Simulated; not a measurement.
Calculated with an electronic-structure code (gas phase, PBE0-D4/def2-TZVP geometries, no zero-point term in ΔE). CCSD(T)/CBS adds triple-zeta CCSD(T) − MP2 to the extrapolated MP2 energy (def2 sets, frozen cores). Functionals use def2-TZVPP. B3LYP here is the variant with VWN-RPA as its local correlation; programs differ in this. HSE06 is defined as in plane-wave codes.

Reaction (isomerisation): `FC1C=CC1` → `CC#CCF`

| level | ΔE (kcal/mol) | difference from CCSD(T)/CBS |
| --- | --- | --- |
| LDA (SPW92) | 10.1 | 5.6 |
| PBE-D4 | 5.8 | 1.3 |
| revPBE-D4 | 6.2 | 1.7 |
| BLYP-D4 | -0.1 | -4.6 |
| r2SCAN-D4 | 4.4 | -0.1 |
| B97M-V | 4.9 | 0.4 |
| PBE0-D4 | 7.3 | 2.8 |
| B3LYP-D4 | 1.5 | -3.0 |
| r2SCANh-D4 | 5.0 | 0.5 |
| HSE06-D4 | 7.3 | 2.8 |
| CAM-B3LYP-D4 | 3.1 | -1.4 |
| ωB97X-V | 6.9 | 2.4 |
| ωB97M-V | 5.3 | 0.8 |
| B2PLYP | 0.9 | -3.6 |
| PBE-QIDH | 6.5 | 2.0 |
| PBE | 5.1 | 0.6 |
| revPBE | 3.4 | -1.1 |
| BLYP | -1.8 | -6.3 |
| PBE0 | 6.8 | 2.3 |
| B3LYP | 0.3 | -4.2 |
| r2SCANh | 4.9 | 0.4 |
| r2SCAN0 | 5.8 | 1.3 |
| HSE06 | 6.8 | 2.3 |
| BHLYP | 2.0 | -2.5 |
| CAM-B3LYP | 2.6 | -1.9 |
| LC-ωPBE | 8.2 | 3.7 |
| HF/def2-SVP | 0.3 | -4.2 |
| MP2/def2-SVP | 3.3 | -1.2 |
| CCSD/def2-SVP | 4.2 | -0.3 |
| CCSD(T)/def2-SVP | 4.6 | 0.1 |
| HF/def2-TZVPP | -0.1 | -4.6 |
| MP2/def2-TZVPP | 2.8 | -1.7 |
| CCSD/def2-TZVPP | 3.8 | -0.7 |
| CCSD(T)/def2-TZVPP | 4.2 | -0.3 |
| HF/def2-QZVPP | -0.1 | -4.6 |
| MP2/def2-QZVPP | 3.0 | -1.5 |
| SCS-MP2/def2-QZVPP | 2.2 | -2.3 |
| HF/CBS(def2) | -0.1 | -4.6 |
| MP2/CBS(def2) | 3.1 | -1.4 |
| CCSD/CBS(def2) | 4.1 | -0.4 |
| CCSD(T)/CBS | 4.5 | 0 |

Largest T1 diagnostic among the species: 0.011.

The D4 term adds +1.2 kcal/mol with B3LYP and +0.6 kcal/mol with PBE0; it sums over pairs of atoms, weighted by their polarisabilities, and B3LYP, whose exchange is more repulsive, gets the larger term. In def2-TZVPP, CCSD(T) changes the Hartree–Fock value by +4.3 kcal/mol (the triples alone add +0.4 kcal/mol) and MP2 changes it by +2.9 kcal/mol.

CCSD(T)/CBS has its own doubt, a few kJ/mol and more with outer-core shells, so smaller differences from it don't rank the levels.

Wall-clock times of runs on species here (10 atoms): revPBE-D4/def2-TZVPP single point (2 runs), 1.5 to 2.9 s each; PBE0-D4/def2-TZVPP single point (2 runs), 2 to 3.7 s each; r2SCAN-D4/def2-TZVPP single point (2 runs), 3.2 to 6.5 s each; wB97M-V/def2-TZVPP single point (2 runs), 6.5 to 15 s each; CAM-B3LYP-D4/def2-TZVPP single point (2 runs), 4.4 s to 2.1 min each; PBE0-D4/def2-TZVP vibrational analysis (2 runs), 3.6 to 4.5 min each. They ran on 2 threads (processor not recorded). The program was a development build.
